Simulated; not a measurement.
in.yaml

```yaml
crystal:
  periodic: [false, false, false]
  atoms:
    - {symbol: C, position_ang: [0.000000, -0.112848, 0.014449]}
    - {symbol: H, position_ang: [0.000000, 0.754361, -1.048721]}
    - {symbol: H, position_ang: [0.000000, 0.590346, 0.876542]}
basis:
  gaussian: {orbitals: def2-mTZVP}
correlation: {active_space: {window: {electrons: 2, orbitals: 2}, states: [{multiplicity: 1, irrep: E1u, weights: [1]}]}}
scf: {lower_state_search: off}
```

```sh
$ dft run in.yaml --threads 1 --pin off --events-out ev --progress --plain --max-ram 2393MiB
```

(1) How does this run end?

Answers

(1) Stopped by an error. The input was made wrong on purpose (irrep not in the group), so the run isn't a sound calculation of what was asked.
```
these checks for a lower state are left out or cut short: stability, starts, cluster_reference, orbital_swaps, neighbouring_geometries, increment
the irreps are read with x along [0.000, 1.000, 0.000], y along [0.000, 0.000, 1.000] and z along [1.000, 0.000, 0.000] of the geometry given
422 factors; integrals over basis functions are off by at most 1.5e-7 eV
mean field evaluation 1: about -1056.9908 eV, gradient 8.6e0 eV
mean field evaluation 2: about -1056.9903 eV, gradient 8.6e0 eV
mean field evaluation 4: about -1057.3365 eV, gradient 6.4e-1 eV
mean field evaluation 8: about -1057.3409 eV, gradient 7.4e-4 eV
mean field -1057.34089854 eV, -38.8565613299 hartree, gradient 5.4e-7 eV, S^2 0.000000; 0 other end points of the search recorded, 0 dependent functions left out
reference -1057.34089854 eV, -38.8565613299 hartree; 4, 4 occupied and 21, 21 virtual orbitals, 422 factors
Error: the irrep E1u is not accepted for these orbitals, which take A', A'', or 1 to 2
```

The run behind this (3 atoms in its input) lasted 0.12 s of wall time on one thread of Arm Neoverse V2. The host was shared, and the program was a development build.
